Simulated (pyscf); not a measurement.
Thermochemistry of product channels of Cl–SnH(Cl)–Cl (SMILES [Cl][SnH]([Cl])[Cl]) on the singlet surface, in kJ/mol, from CCSD(T)/def2-TZVPP + ΔMP2(QZVPP) energies (ideal gas, 1 atm, RRHO with modes under 100 cm⁻¹ raised to 100, one conformer, R ln 2 for chiral ones without a mode under 150 cm⁻¹). Optimised with ωB97X-D3(BJ)/def2-SVP in PySCF. Correlated levels are frozen-core, on RHF or UHF. ΔMP2 is the change of the MP2 total energy from the triple- to the quadruple-zeta basis.

```csv
products,ΔE,ΔH(298 K),ΔG(600 K),ΔG(900 K)
Cl–Cl (SMILES ClCl) + Cl–SnH: (SMILES [Cl][SnH]) [singlet],+375.5,+368.3,+277.5,+234.2
HCl (SMILES Cl) + Cl–Sn:–Cl (SMILES [Cl][Sn][Cl]) [singlet],+44.0,+42.3,-45.9,-88.2
```

These are energies of the channels, which say nothing of barriers. The CCSD(T) − MP2 part came from the unnamed code, without density fitting, on the same reference. The frozen core leaves the outer d or s,p core shells of the metals and heavy elements correlated in the MP2 and CC values, and def2-TZVPP describes them poorly, which can shift differences by a few kcal/mol. Elements past Kr carry the def2 core potentials, without spin-orbit coupling.
